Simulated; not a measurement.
Reaction: C2H3N (acetonitrile, SMILES CC#N) + H+ → C2H4N+ (SMILES CC#[NH+])
Each species at its own B3LYP-D3(BJ)/def2-TZVP minimum.

Wanted: proton affinity (enthalpy at 298 K, B3LYP-D3(BJ) rigid-rotor harmonic-oscillator terms), positive where energy is released, in kcal/mol. Open shells are spin-unrestricted; no spin-orbit coupling. CBS(X,Y): correlation extrapolated as X^-3, Hartree-Fock from the larger set (Q,5: extrapolated as (X+1)exp(-9√X)). A bracket is a step between two methods taken in the basis named. The functionals are non-relativistic, so their misses hold any scalar relativity. Double hybrids freeze cores in their MP2 part. 'core' is core correlation in cc-pwCVTZ, 'X2C' scalar relativity in cc-pVTZ-DK, both at CCSD(T).

CCSD(T)/CBS(cc-pVQZ,cc-pV5Z) + [CCSDT(Q) - CCSD(T)]/cc-pVDZ + core + X2C gives 186.5 kcal/mol.

Question: How far off this value is PBE/def2-TZVPD, in which direction, and which of these levels come nearer: r2SCAN/def2-TZVPD, B3LYP/def2-TZVPD, PBE0/def2-TZVPD, wB97M-V/def2-TZVPD, B2PLYP/def2-TZVPD, CCSD(T)/CBS(cc-pVQZ,cc-pV5Z) + core + X2C?

Answer: PBE gives 188.8 kcal/mol, 2.3 kcal/mol above it. Differences of the others: r2SCAN/def2-TZVPD 3.1; B3LYP/def2-TZVPD 2.3; PBE0/def2-TZVPD 3.3; wB97M-V/def2-TZVPD -0.8; B2PLYP/def2-TZVPD 0.1; CCSD(T)/CBS(cc-pVQZ,cc-pV5Z) + core + X2C 0.0 kcal/mol. Nearer than PBE: wB97M-V/def2-TZVPD, B2PLYP/def2-TZVPD, CCSD(T)/CBS(cc-pVQZ,cc-pV5Z) + core + X2C.
